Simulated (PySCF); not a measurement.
Assigning NMR signals

Atoms are numbered as in `[CH3:1][CH:2]([CH3:3])[CH:4]=[O:5]`. Each H is labelled by its parent atom.

How the numbers were obtained: shielding tensors at B97-2/pcSseg-2 (GIAO), geometry: PBE0-D3(BJ)/def2-TZVP, in PySCF 2.14 (gas phase, rapidly exchanging positions averaged, one conformer, non-relativistic).

Referencing at the same level of theory: TMS for 13C, 1H.

Problem. Assign these signals to the numbered atoms. 13C{1H} NMR (computed): δ 211.9, 46.5, 18.4.

Solution. 
| δ (ppm) | atoms | environment | reason |
| --- | --- | --- | --- |
| 211.9 | C4 | aldehyde carbonyl carbon | the double bond to the heteroatom, with no lone-pair donor beside it, deshields it most |
| 46.5 | C2 | sp3 CH α to a carbonyl | the adjacent C=O deshields it moderately |
| 18.4 | C1/C3 | methyl carbon | aliphatic region, no heteroatom directly attached |

Problem. Assign these signals to the numbered atoms. 1H NMR (500 MHz, computed): δ 9.65 (d, 1H), 2.22 (m, 1H), 1.04 (d, 6H).

Solution. 
9.65 → H(C4), hydrogen on an aldehyde carbonyl carbon: the C=O anisotropy and electron withdrawal place aldehyde protons far downfield
2.22 → H(C2), hydrogen on an sp3 CH α to a carbonyl: α to C=O
1.04 → H(C1)/H(C3), hydrogen on a methyl carbon

Shifts are as computed. Against solution values, carbons near 30 ppm lie about +3 ppm off and those near 130 ppm about +7 ppm. Of 1211 compounds with measured shifts, 218 miss one by over three times the rms of a fit or turn the order of signals round; such compounds aren't used in these exercises. Multiplicities follow the n + 1 count of equivalent neighbours, as no J values were calculated; m marks all less simple cases, F and P coupling included.

Cost: the B97-2/pcSseg-2 NMR shielding run behind this (13 atoms in its input) needed 24 s (wall time) on one thread of Arm Neoverse V2, with a peak memory of 1.1 GiB. The host was shared, so the time is rough.
